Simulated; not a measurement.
# Other spins and charges of HGeSi, quartet at one geometry

Geometry (PBE0/def2-TZVP stationary point for this spin, not checked as a minimum):

```csv
atom,x (Å),y (Å),z (Å)
Si,0.0000,0.0406,1.7372
Ge,0.0000,-0.0362,-0.6556
H,0.0000,1.4755,-1.1562
```

Basis cc-pVDZ. Correlated methods freeze the noble-gas cores and the filled d shells of p-block atoms. Prefix R: restricted or restricted open-shell reference; prefix U: unrestricted. Active spaces: valence = (9e, 9o) chosen from the atoms' valence shells. No spin–orbit coupling is included, and no scalar relativity.

Gaps are energies of the second state less the first, at fixed atoms, for a selection of the levels run; each method lands on the state that its own search finds for that charge and spin.

Unrestricted rows (U, and Kohn–Sham where it breaks symmetry) aren't spin-pure: their determinants' ⟨S²⟩ exceeds S(S+1) by up to 0.42, so they mix in states of higher spin. HF rows: UHF is the lowest solution found. Coupled cluster chose its determinant by a search with trial CCSD, here up to 0.17 eV above the lowest Hartree–Fock solution of its kind, and MP2 stands on that determinant too. For open shells CISD is restricted-active-space CI with the open shells as a complete middle space. A value is left out where its run failed or describes another state than the reference as far as symmetry and spin tell, or, spin-broken singlets apart, can't be checked.

Q: PBE gives 7.215 eV for removing an electron, to the triplet. Estimate what UCCSDTQ gives in cc-pVDZ.

A: UCCSDTQ in cc-pVDZ gives 7.087 eV, so against it PBE is off by 0.128 eV, of which a good part can be the reference's own basis and frozen-core error.

```json
{"level": "UHF", "gap (eV)": "6.754", "error (meV)": "-333", "⟨S²⟩ where 0.1 over S(S+1) (first / second)": "– / 2.14"}
{"level": "UMP2", "gap (eV)": "7.209", "error (meV)": "122", "⟨S²⟩ where 0.1 over S(S+1) (first / second)": "– / 2.14"}
{"level": "CISD", "gap (eV)": "7.111", "error (meV)": "24", "⟨S²⟩ where 0.1 over S(S+1) (first / second)": "– / –"}
{"level": "UCCSD", "gap (eV)": "7.098", "error (meV)": "11", "⟨S²⟩ where 0.1 over S(S+1) (first / second)": "– / 2.14"}
{"level": "UCCSD(T)", "gap (eV)": "7.100", "error (meV)": "13", "⟨S²⟩ where 0.1 over S(S+1) (first / second)": "– / 2.14"}
{"level": "BCCD(T)", "gap (eV)": "7.099", "error (meV)": "12", "⟨S²⟩ where 0.1 over S(S+1) (first / second)": "– / –"}
{"level": "UCCSDT", "gap (eV)": "7.087", "error (meV)": "0", "⟨S²⟩ where 0.1 over S(S+1) (first / second)": "– / 2.14"}
{"level": "UCCSDT(Q)", "gap (eV)": "7.086", "error (meV)": "-1", "⟨S²⟩ where 0.1 over S(S+1) (first / second)": "– / 2.14"}
{"level": "CASSCF (valence space)", "gap (eV)": "6.388", "error (meV)": "-699", "⟨S²⟩ where 0.1 over S(S+1) (first / second)": "– / –"}
{"level": "NEVPT2 (valence space)", "gap (eV)": "6.907", "error (meV)": "-180", "⟨S²⟩ where 0.1 over S(S+1) (first / second)": "– / –"}
{"level": "MRCISD (valence space)", "gap (eV)": "6.998", "error (meV)": "-89", "⟨S²⟩ where 0.1 over S(S+1) (first / second)": "– / –"}
{"level": "MRCISD+Q (valence space)", "gap (eV)": "7.084", "error (meV)": "-3", "⟨S²⟩ where 0.1 over S(S+1) (first / second)": "– / –"}
{"level": "SPW92", "gap (eV)": "7.260", "error (meV)": "173", "⟨S²⟩ where 0.1 over S(S+1) (first / second)": "– / –"}
{"level": "r2SCAN", "gap (eV)": "7.376", "error (meV)": "289", "⟨S²⟩ where 0.1 over S(S+1) (first / second)": "– / –"}
{"level": "PBE0", "gap (eV)": "7.325", "error (meV)": "238", "⟨S²⟩ where 0.1 over S(S+1) (first / second)": "– / –"}
{"level": "B3LYP", "gap (eV)": "7.210", "error (meV)": "123", "⟨S²⟩ where 0.1 over S(S+1) (first / second)": "– / –"}
{"level": "wB97M-V", "gap (eV)": "7.119", "error (meV)": "32", "⟨S²⟩ where 0.1 over S(S+1) (first / second)": "– / –"}
{"level": "B2PLYP", "gap (eV)": "7.129", "error (meV)": "42", "⟨S²⟩ where 0.1 over S(S+1) (first / second)": "– / –"}
{"level": "RPA-PBE", "gap (eV)": "7.153", "error (meV)": "66", "⟨S²⟩ where 0.1 over S(S+1) (first / second)": "– / –"}
```

Q: PBE gives -0.485 eV for doublet less quartet. Estimate what UCCSDTQ gives in cc-pVDZ.

A: UCCSDTQ in cc-pVDZ gives -0.425 eV, so against it PBE is off by -0.060 eV, of which a good part can be the reference's own basis and frozen-core error.

```
                   level  gap (eV)  error (meV)  ⟨S²⟩ where 0.1 over S(S+1) (first / second)
                    UMP2    -0.129          296                                     – / 1.17
                    CISD    -0.214          211                                        – / –
                   UCCSD    -0.348           77                                     – / 1.17
                UCCSD(T)    -0.393           32                                     – / 1.17
                 BCCD(T)    -0.403           22                                        – / –
                  UCCSDT    -0.415           10                                     – / 1.17
               UCCSDT(Q)    -0.431           -6                                     – / 1.17
  CASSCF (valence space)    -0.429           -4                                        – / –
  NEVPT2 (valence space)    -0.415           10                                        – / –
  MRCISD (valence space)    -0.426           -1                                        – / –
MRCISD+Q (valence space)    -0.423            2                                        – / –
                  r2SCAN    -0.393           32                                     – / 1.05
                    PBE0    -0.409           16                                     – / 0.96
                   B3LYP    -0.540         -115                                        – / –
                 wB97M-V    -0.550         -125                                        – / –
                  B2PLYP    -0.454          -29                                     – / 1.02
                 RPA-PBE    -0.553         -128                                        – / –
```

Q: PBE gives 9.497 eV for removing an electron, to the quintet. Estimate what UCCSDTQ gives in cc-pVDZ.

A: UCCSDTQ in cc-pVDZ gives 9.225 eV, so against it PBE is off by 0.272 eV, of which a good part can be the reference's own basis and frozen-core error.

| level | gap (eV) | error (meV) |
| --- | --- | --- |
| UHF | 8.266 | -959 |
| UMP2 | 9.080 | -145 |
| CISD | 9.027 | -198 |
| UCCSD | 9.177 | -48 |
| UCCSD(T) | 9.217 | -8 |
| BCCD(T) | 9.228 | 3 |
| UCCSDT | 9.221 | -4 |
| UCCSDT(Q) | 9.225 | 0 |
| CASSCF (valence space) | 8.385 | -840 |
| NEVPT2 (valence space) | 9.058 | -167 |
| MRCISD (valence space) | 9.152 | -73 |
| MRCISD+Q (valence space) | 9.254 | 29 |
| r2SCAN | 9.432 | 207 |
| PBE0 | 9.481 | 256 |
| B3LYP | 9.627 | 402 |
| wB97M-V | 9.509 | 284 |
| B2PLYP | 9.413 | 188 |
| RPA-PBE | 9.445 | 220 |

Sextet less quartet: 2.708 eV at UCCSDTQ.

```csv
level,gap (eV),error (meV)
UHF,1.684,-1024
UMP2,2.476,-232
CISD,2.471,-237
UCCSD,2.619,-89
UCCSD(T),2.687,-21
BCCD(T),2.700,-8
UCCSDT,2.701,-7
UCCSDT(Q),2.708,0
CASSCF (valence space),2.374,-334
NEVPT2 (valence space),2.703,-5
MRCISD (valence space),2.715,7
MRCISD+Q (valence space),2.763,55
PBE,3.043,335
r2SCAN,2.718,10
PBE0,2.846,138
B3LYP,3.214,506
wB97M-V,3.096,388
B2PLYP,3.016,308
RPA-PBE,2.971,263
```

In so small a basis the reference is far from its limit while semilocal and hybrid functionals are nearer theirs (RPA and double hybrids share part of the reference's basis error), so the functionals' errors here hold much of the reference's basis and frozen-core error, which can add to them or hide them.

Full CI isn't at hand for all of this; UCCSDTQ serves as the reference, and is uncertain by the last step of the cluster series or more. The frozen core follows each run's orbitals, which can shift R against U totals by a few meV for light atoms and by up to 0.1 eV past Ca.

Timing: 96 timed runs behind this (inputs of 3 atoms) needed 0.72 s to 1.8 min of wall time each (median 6.3 s), on 1 to 2 threads of AMD EPYC 7R13, plus one NVIDIA H100 GPU for 10 of the runs. Of these: SPW92/cc-pVDZ (2 runs), 1.1 to 1.4 s each on one thread; PBE0/cc-pVDZ (5 runs), 2.1 to 5 s each on one thread; B2PLYP/cc-pVDZ (5 runs), 2.1 to 15 s each on one thread; wB97M-V/cc-pVDZ (5 runs), 7.5 to 15 s each on one thread; BCCD(T)/cc-pVDZ (5 runs), 2 to 21 s each on one thread; CCSDTQ/cc-pVDZ (10 runs), 24 s to 1.8 min each on one NVIDIA H100 GPU, with 2 threads. Launch command of the longest: `dft run in.yaml --threads 2 --pin off --events-out ev --progress --plain --max-ram 24576MiB --backend cuda --devices 0, --max-vram 18GiB`. The times give a sense of scale, and aren't a controlled comparison. The hosts and some GPUs were shared with other jobs. The program was a development build.
